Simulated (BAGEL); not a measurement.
# One shape, several levels: triplet CS

Wanted: a comparison of 6 runs (UHF/3-21G, ROHF/6-31G*, ROHF/cc-pVTZ, UHF/cc-pVTZ, CASPT2(10,8)/6-31G*, FCI/STO-3G) of triplet CS. 

The results are computed with BAGEL 1.2.2.

3 further runs of the same task are left out: 1 that didn't finish, 2 set aside as unsound or not needed.

**1. Starting point**

CS: 2 atoms, total charge 0, spin state triplet. As SMILES of the parent species, `[C-]#[S+]`. The bond length is the one measured for the parent species. That shape belongs to the parent species and isn't relaxed for this state.

Bond lengths: C1–S2 1.535 Å.

**2. A single-point energy at UHF/3-21G (density fitting with qzvpp-jkfit) (run 1)**

job.json

```json
{ "bagel": [

{
  "title": "molecule",
  "basis": "3-21g",
  "df_basis": "qzvpp-jkfit",
  "angstrom": true,
  "geometry": [
    { "atom": "C", "xyz": [    0.000000,    0.000000,    0.000000 ] },
    { "atom": "S", "xyz": [    0.000000,    0.000000,    1.534941 ] }
  ]
},
{ "title": "uhf", "nopen": 2 },
{ "title": "print", "file": "orbitals.molden", "orbitals": true }

]}
```

On the command line:

```
$ BAGEL_NUM_THREADS=1 BAGEL job.json > job.out
```

Output:

```text
* using 1 threads per process

  ===============================================================
  ===============================================================

  *** Geometry ***

  { "atom" : "C", "xyz" : [      0.000000,      0.000000,      0.000000 ] },
  { "atom" : "S", "xyz" : [      0.000000,      0.000000,      2.900618 ] },

  Number of auxiliary basis functions:      203

  Since a DF basis is specified, we compute 2- and 3-index integrals:
    o Being stored without compression. Storage requirement is 0.001 GB

  Number of basis functions:       22
  Number of electrons      :       22

    * METHOD: MOLECULE                             0.02

  *** Open-shell HF ***

  === Nuclear Repulsion ===
    33.0963940792

      * DIIS with orbital gradients will be used.

  === UHF iteration (3-21g) ===
      0       -432.98973525          0.02407183           0.00
      1       -433.01963634          0.01246821           0.00
      2       -433.02867056          0.00843199           0.00
      3       -433.03317885          0.00575706           0.00
      4       -433.03839095          0.00230391           0.00
      5       -433.04131046          0.00172271           0.00
      6       -433.04548910          0.00100591           0.00
      7       -433.04791676          0.00034740           0.00
      8       -433.04796400          0.00013353           0.00
      9       -433.04799800          0.00006683           0.00
     10       -433.04799054          0.00008684           0.00
     11       -433.04799889          0.00001947           0.00
     12       -433.04799916          0.00000173           0.00
     13       -433.04799917          0.00000073           0.00
     14       -433.04799917          0.00000019           0.00
     15       -433.04799917          0.00000007           0.00
     16       -433.04799917          0.00000002           0.00
     17       -433.04799917          0.00000001           0.00
    * SCF iteration converged.

    * S^2 (UHF) is 2.3826

    * Permanent dipole moment:
           (    0.000000,     0.000000,     0.305435) a.u.

    * METHOD: UHF                                  0.08

    * METHOD: PRINT                                0.00

  ===============================================================
```

Wall time 0.26 s (1 thread of Arm Neoverse V2, shared host).

**3. A single-point energy at ROHF/6-31G(d) (density fitting with qzvpp-jkfit, spherical functions) (run 2)**

hf.json

```json
{ "bagel": [

{
  "title": "molecule",
  "basis": "6-31gs.json",
  "df_basis": "qzvpp-jkfit",
  "angstrom": true,
  "geometry": [
    { "atom": "C", "xyz": [    0.000000,    0.000000,    0.000000 ] },
    { "atom": "S", "xyz": [    0.000000,    0.000000,    1.534941 ] }
  ]
},
{
  "title": "rohf",
  "nopen": 2
},
{
  "title": "print",
  "file": "orbitals.molden",
  "orbitals": true
}

]}
```

The basis set 6-31G* is read from a file made from the Basis Set Exchange's data (not shown).

On the command line:

```
$ BAGEL_NUM_THREADS=1 BAGEL hf.json > hf.out
```

Output:

```text
* using 1 threads per process

  ===============================================================
  ===============================================================

  *** Geometry ***

  { "atom" : "C", "xyz" : [      0.000000,      0.000000,      0.000000 ] },
  { "atom" : "S", "xyz" : [      0.000000,      0.000000,      2.900618 ] },

  Number of auxiliary basis functions:      203

  Since a DF basis is specified, we compute 2- and 3-index integrals:
    o Being stored without compression. Storage requirement is 0.002 GB

  Number of basis functions:       32
  Number of electrons      :       22

    * METHOD: MOLECULE                             0.03

  *** Open-shell HF ***

  === Nuclear Repulsion ===
    33.0963940792

      * DIIS with orbital gradients will be used.

  === ROHF iteration (6-31gs.json) ===
      0       -435.15762097          0.01650463           0.00
      1       -435.18246218          0.01032517           0.00
      2       -435.19302113          0.00702860           0.00
      3       -435.19736911          0.00515921           0.00
      4       -435.20060536          0.00152651           0.00
      5       -435.20154501          0.00082186           0.00
      6       -435.20160735          0.00034764           0.00
      7       -435.20168938          0.00015123           0.00
      8       -435.20171073          0.00006503           0.00
      9       -435.20172944          0.00001941           0.00
     10       -435.20173601          0.00000814           0.00
     11       -435.20173690          0.00000210           0.00
     12       -435.20173815          0.00000072           0.01
     13       -435.20173837          0.00000023           0.00
     14       -435.20173841          0.00000013           0.00
     15       -435.20173842          0.00000007           0.00
     16       -435.20173843          0.00000002           0.00
     17       -435.20173843          0.00000001           0.00
     18       -435.20173843          0.00000000           0.00
    * SCF iteration converged.

    * S^2 (ROHF) is 2.0000

    * Permanent dipole moment:
           (    0.000000,     0.000000,     0.406188) a.u.

    * METHOD: ROHF                                 0.12

    * METHOD: PRINT                                0.00

  ===============================================================
```

Run time: 0.3 s. Hardware: 1 thread of Arm Neoverse V2, shared host.

Runs 3 to 4 aren't shown in full; the table further down has their settings and results.

**4. A single-point energy at CASPT2(10,8)/6-31G(d) (density fitting with qzvpp-jkfit, spherical functions) (run 5)**

calc.json

```json
{ "bagel" : [

{
  "title" : "molecule",
  "basis" : "6-31gs.json",
  "df_basis" : "qzvpp-jkfit",
  "angstrom" : true,
  "geometry" : [
    { "atom" : "C", "xyz" : [       0.000000,       0.000000,       0.000000 ] },
    { "atom" : "S", "xyz" : [       0.000000,       0.000000,       1.534941 ] }
  ]
},

{ "title" : "hf" },

{ "title" : "casscf", "nstate" : 1, "nact" : 8, "nclosed" : 6, "nspin" : 2, "maxiter" : 200, "natocc" : true },

{ "title" : "print", "file" : "orbitals.molden", "orbitals" : true },

{ "title" : "smith", "method" : "caspt2", "ms" : true, "xms" : true, "sssr" : true, "shift" : 0.0, "ncore" : 6 }

]}
```

The basis set 6-31G* is read from a file made from the Basis Set Exchange's data (not shown).

On the command line:

```
$ BAGEL_NUM_THREADS=1 BAGEL calc.json > calc.out
```

Output:

```text
* using 1 threads per process

  ===============================================================
  ===============================================================

  *** Geometry ***

  { "atom" : "C", "xyz" : [      0.000000,      0.000000,      0.000000 ] },
  { "atom" : "S", "xyz" : [      0.000000,      0.000000,      2.900618 ] },

  Number of auxiliary basis functions:      203

  Since a DF basis is specified, we compute 2- and 3-index integrals:
    o Being stored without compression. Storage requirement is 0.002 GB

  Number of basis functions:       32
  Number of electrons      :       22

    * METHOD: MOLECULE                             0.03

  *** RHF ***

  === Nuclear Repulsion ===
    33.0963940792

      * DIIS with orbital gradients will be used.

  === RHF iteration (6-31gs.json) ===
      0       -435.28746598          0.00807931           0.00
      1       -435.29960507          0.00335789           0.00
      2       -435.30153333          0.00225457           0.00
[... 7 lines of this table left out ...]
     10       -435.30243631          0.00000001           0.00
    * SCF iteration converged.

    * Permanent dipole moment:
           (   -0.000000,    -0.000000,    -0.495970) a.u.

    * METHOD: HF                                   0.05

  ---------------------------
      CASSCF calculation
  ---------------------------

    * nstate   :      1
    * nclosed  :      6
    * nact     :      8
    * nvirt    :     18
  === CASSCF iteration (6-31gs.json) ===

    * Using the second-order algorithm

      0  0      -435.23086966     2.06e-02      0.02

      1  0      -435.27236762     4.01e-03      0.04
[... 29 lines of this table left out ...]
     16  0      -435.27970000     9.99e-09      0.03

    * Second-order optimization converged. *

     guess   0:   closed 1111....             open ....11..

  === FCI iteration ===

      0  0      -435.19812461     7.19e-03      0.00
      1  0      -435.26818330     2.93e-03      0.00
      2  0      -435.27777710     1.21e-03      0.00
[... 15 lines of this table left out ...]
     18  0 *    -435.27970000     4.23e-11      0.00

     * ci vector, state   0, <S^2> = 2.0000
       2222aa..     0.9534940136
       222.aa2.    -0.1558511494
       222aaba.     0.0920307065
       2a2b2aa.     0.0878246702
       222baaa.    -0.0815727479
       222aaab.     0.0681790145
       22aba2a.    -0.0659459859
       222abaa.    -0.0577210559
       2a2a2ab.    -0.0571087387

    * METHOD: CASSCF                               0.58

    * METHOD: PRINT                                0.00

  === SMITH program ===

    * freezing 6 orbitals

    * Approximate memory requirement for SMITH calulation per MPI process:
      o Storage requirement for T-amplitude, lambda, and residual is 0.00 GB
      o Storage requirement for MO integrals is 0.00 GB
    * Calculating and saving rdm4f

    * Zeroth order energy : state  0       -5.4498445207

    * CASPT2 iteration is performed using redundant basis

      ---- iteration ----

        0    -0.14628405     0.00762583      0.05
        1    -0.14696088     0.00070981      0.05
        2    -0.14696967     0.00006425      0.05
        3    -0.14696975     0.00000727      0.05
        4    -0.14696975     0.00000097      0.05

      -------------------

    * CASPT2 energy : state  0     -435.4266697466
        reference weight              0.9432435319

    * METHOD: SMITH                                1.03

  ===============================================================
```

It took 1.9 s on 1 thread of Arm Neoverse V2, shared host.

**5. A single-point energy at FCI/STO-3G (density fitting with qzvpp-jkfit) (run 6)**

input.json

```json
{ "bagel": [

{
  "title": "molecule",
  "basis": "sto-3g",
  "df_basis": "qzvpp-jkfit",
  "angstrom": true,
  "geometry": [
    { "atom": "C", "xyz": [    0.000000,    0.000000,    0.000000 ] },
    { "atom": "S", "xyz": [    0.000000,    0.000000,    1.534941 ] }
  ]
},
{
  "title": "hf"
},
{
  "title": "fci",
  "nstate": 1,
  "ncore": 6,
  "nspin": 2
}

]}
```

On the command line:

```
$ BAGEL_NUM_THREADS=1 BAGEL input.json > input.out
```

Output:

```text
* using 1 threads per process

  ===============================================================
  ===============================================================

  *** Geometry ***

  { "atom" : "C", "xyz" : [      0.000000,      0.000000,      0.000000 ] },
  { "atom" : "S", "xyz" : [      0.000000,      0.000000,      2.900618 ] },

  Number of auxiliary basis functions:      203

  Since a DF basis is specified, we compute 2- and 3-index integrals:
    o Being stored without compression. Storage requirement is 0.000 GB

  Number of basis functions:       14
  Number of electrons      :       22

    * METHOD: MOLECULE                             0.02

  *** RHF ***

  === Nuclear Repulsion ===
    33.0963940792

      * DIIS with orbital gradients will be used.

  === RHF iteration (sto-3g) ===
      0       -430.45713926          0.01577806           0.00
      1       -430.45821130          0.01665233           0.00
      2       -430.47136353          0.00102616           0.00
      3       -430.47158445          0.00032467           0.00
      4       -430.47160656          0.00002212           0.00
      5       -430.47160667          0.00000458           0.00
      6       -430.47160667          0.00000007           0.00
      7       -430.47160667          0.00000001           0.00
    * SCF iteration converged.

    * Permanent dipole moment:
           (   -0.000000,    -0.000000,    -0.366950) a.u.

    * METHOD: HF                                   0.03

  ---------------------------
        FCI calculation
  ---------------------------

  Performs exactly the same way as Knowles & Handy 1984 CPL

  o alpha-beta strings
      length:            98
  o size of the space
      determinant space:  1960
      spin-adapted space: 1512

  o single displacement lists (alpha)
      length:           504
  o single displacement lists (beta)
      length:          1400

     guess   0:   closed 1111....             open ....1.1.

  === FCI iteration ===

      0  0      -430.35209752     8.46e-03      0.00
      1  0      -430.44016736     4.95e-03      0.00
      2  0      -430.46598084     2.36e-03      0.00
      3  0      -430.47417523     1.34e-03      0.00
      4  0      -430.47609969     7.30e-04      0.00
      5  0      -430.47653011     2.75e-04      0.00
      6  0      -430.47660538     9.40e-05      0.00
      7  0      -430.47661393     3.76e-05      0.00
      8  0      -430.47661524     1.59e-05      0.00
      9  0      -430.47661546     7.78e-06      0.00
     10  0      -430.47661551     3.98e-06      0.00
     11  0      -430.47661552     1.53e-06      0.00
     12  0      -430.47661552     5.13e-07      0.00
     13  0      -430.47661552     1.74e-07      0.00
     14  0      -430.47661552     6.72e-08      0.00
     15  0      -430.47661552     2.35e-08      0.00
     16  0      -430.47661552     8.45e-09      0.00
     17  0      -430.47661552     2.86e-09      0.00
     18  0      -430.47661552     1.03e-09      0.00
     19  0      -430.47661552     2.79e-10      0.00
    ** throwing out 1 trial vectors **
     20  0 *    -430.47661552     8.78e-11      0.00

     * ci vector, state   0, <S^2> = 2.0000
       2222a.a.     0.8950897076
       2a222.a.     0.2139074130
       22b2aaa.     0.1943397561
       22.2a2a.     0.1548426323
       2ab22aa.     0.1246394396
       22baaa2.    -0.1061505656
       22a2baa.     0.0934099643
       22a2aab.     0.0684435918
       22aaab2.    -0.0598017285
       2ba22aa.     0.0545670643
       2a.222a.    -0.0533856263

    * METHOD: FCI                                  0.01

  ===============================================================
```

Wall time 0.22 s (1 thread of Arm Neoverse V2, shared host).

**6. The series**

| run | level | iteration cap | active rule | energy (Eh) | dipole moment (D) | ⟨S²⟩ | wall time |
| --- | --- | --- | --- | --- | --- | --- | --- |
| 1 | UHF/3-21G (density fitting with qzvpp-jkfit) | – | – | -433.047999 | 0.78 | 2.383 | 0.26 s |
| 2 | ROHF/6-31G* (density fitting with qzvpp-jkfit, spherical functions) | – | – | -435.201738 | 1.03 | 2.000 | 0.3 s |
| 3 | ROHF/cc-pVTZ (density fitting with qzvpp-jkfit) | – | – | -435.250744 | 0.82 | 2.000 | 0.5 s |
| 4 | UHF/cc-pVTZ (density fitting with qzvpp-jkfit) | – | – | -435.269774 | 0.53 | 2.376 | 0.58 s |
| 5 | CASPT2(10,8)/6-31G* (density fitting with qzvpp-jkfit, spherical functions) | 200 | valence | -435.426670 | – | – | 1.9 s |
| 6 | FCI/STO-3G (density fitting with qzvpp-jkfit) | – | – | -430.476616 | – | – | 0.22 s |

**7. Results**

```
           quantity          value
run 6: total energy  -430.47662 Eh
```

What this shows: Over runs 1, 2, 3, 4 the dipole moment (its size) runs from 0.53 D (UHF/cc-pVTZ) to 1.03 D (ROHF/6-31G*). The two ends differ in method and basis. In run 6 the basis is minimal, so the values are rough. Spin contamination of the reference: run 1 ⟨S²⟩ = 2.38, run 4 ⟨S²⟩ = 2.38. All runs together took 3.7 s, the longest 1.9 s.
